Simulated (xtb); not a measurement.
CHF3, SMILES FC(F)F. All values are semi-empirical tight-binding results from xtb (GFN2-xTB unless named), good for trends rather than for accurate numbers. Geometry: GFN2-xTB.

Computed properties:
```json
{
  "point_group_as_xtb_finds_it": "C3v",
  "orbital_gap": "16.04 eV",
  "dipole_moment": "2.13 D",
  "zero_point_energy": "14.5 kcal/mol",
  "G − E(el) at 298.15 K (modified RRHO)": "-1.3 kcal/mol",
  "static polarisability (D4 model)": "20.9 bohr³",
  "solvation energy, GFN2-xTB/ALPB(water)": "-0.6 kcal/mol",
  "solvation energy, GFN2-xTB/ALPB(methanol)": "-0.2 kcal/mol"
}
```

Computed IR lines (harmonic; lines under 4 % of the strongest left out, lines within 3 cm⁻¹ merged):
ν (cm⁻¹): 450 (w), 618 (w), 1055 (m), 1089 (vs), 1244 (m), 2896 (w) (against the strongest line: vs over 80 %, s over 45 %, m over 15 %, w over 4 %, vw less)
